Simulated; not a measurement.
Input file for the program: R-BHLYP/def2-TZVPPD on C2H3N (SMILES CC#N). Files ending in .json are basis or fitting sets from the Basis Set Exchange.

Input:
```yaml
crystal:
  periodic: [false, false, false]
  atoms:
    - {symbol: C, position_ang: [-0.39806443, 1.24111940, 3.27659942]}
    - {symbol: C, position_ang: [0.27754050, -0.03735836, 3.41933023]}
    - {symbol: N, position_ang: [0.81084847, -1.05339286, 3.49616950]}
    - {symbol: H, position_ang: [-1.34320154, 1.23083703, 3.82001275]}
    - {symbol: H, position_ang: [0.22638188, 2.04357983, 3.67006069]}
    - {symbol: H, position_ang: [-0.58578520, 1.40747096, 2.21390878]}
basis:
  gaussian:
    orbitals: def2-TZVPPD.json
hamiltonian:
  xc: {name: BHLYP}
scf: {lower_state_search: off}
```

Program output:

```
WARN dft: RAYON_NUM_THREADS=2 ignored (pool sized by the plan → 2); use --threads N
Functional definition: BHLYP
these checks for a lower state are left out or cut short: stability, starts, cluster_reference, orbital_swaps, neighbouring_geometries, increment
integrals: 0.04 GiB planned
828 factors; their error is unknown
mean field: 0.57 GiB planned
mean field evaluation 1: about -3607.7452 eV, gradient 4.3e1 eV
mean field evaluation 2: about -3607.4655 eV, gradient 4.5e1 eV
mean field evaluation 4: about -3611.6021 eV, gradient 1.5e0 eV
mean field evaluation 8: about -3611.6244 eV, gradient 5.5e-2 eV
mean field evaluation 16: about -3611.6244 eV, gradient 3.0e-6 eV
mean field -3611.62439067 eV, -132.7247483102 hartree, gradient 3.0e-6 eV, S^2 0.000000; 0 other end points of the search recorded, 0 dependent functions left out
reference -3611.62453411 eV, -132.7247535816 hartree; 11, 11 occupied and 151, 151 virtual orbitals, 828 factors
Total energy: -3611.62453411 eV, -132.7247535816 hartree
Checks for a lower state left out: stability, starts, cluster_reference, orbital_swaps, neighbouring_geometries, increment
```

The calculation finished and met its thresholds.

Cost: around 1.1 core-seconds (rough).
